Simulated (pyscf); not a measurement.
HO–GeH₃ + H₂B–OH → H₂B–O–GeH₃ + water (H₂O), a four-centre exchange (singlet surface; H–O, B–O broken, B–O, H–O formed). PySCF, gas phase, ωB97X-D3(BJ)/def2-SVP geometries. Energies in kcal/mol from the separated reactants.

Small-basis levels: PySCF, no dispersion term, spherical d functions. AM1 to PM7: differences of heats of formation from MOPAC, which are fitted to 298 K values and so differ in kind from electronic energies by zero-point and thermal terms. GFN2-xTB: tblite. Cost: rough CPU time at the saddle relative to B3LYP/6-31G*+LANL2DZ, from one job on a shared machine.

| level | barrier | reaction energy | cost |
|---|---|---|---|
| HF/STO-3G | -9.4 | -3.5 | 0.05 |
| MP2/6-31G*+LANL2DZ | 6.0 | -1.0 | 0.1 |
| SVWN5/6-31G*+LANL2DZ | -13.1 | +2.1 | 0.9 |
| B3LYP/6-31G*+LANL2DZ | 8.5 | +1.6 | 1 |
| B3LYP/6-311+G**+LANL2DZ | 11.8 | -1.7 | 2 |
| GFN2-xTB | 13.6 | +5.3 | – |
| AM1 | 15.3 | -1.8 | – |
| PM6 | 8.3 | +10.0 | – |
| PM7 | -7.0 | -6.9 | – |
| ωB97M-D3(BJ)/def2-TZVP | 9.0 | -0.1 | – |

Against the last row the barrier runs from -22.1 (SVWN5/6-31G*+LANL2DZ) to +6.3 kcal/mol (AM1). At HF/STO-3G, SVWN5/6-31G*+LANL2DZ, PM6, PM7 this geometry lies under one side, so the entry may be no barrier of that level: it is a single point on another level's saddle. ωB97M-D3(BJ)/def2-TZVP has limits of its own. On the reactant side the descent ends in an adduct with a B–O contact, 5.9 kcal/mol under the separated species and 14.3 kcal/mol under the saddle at ωB97X-D3(BJ)/def2-TZVP. What is counted as formed (B–O) is already present as a longer contact in the reactant adduct; forming that adduct is a step of its own. This is the saddle that the search found; another between the same sides may lie lower. In the def2 sets elements up to Kr have no core potential.
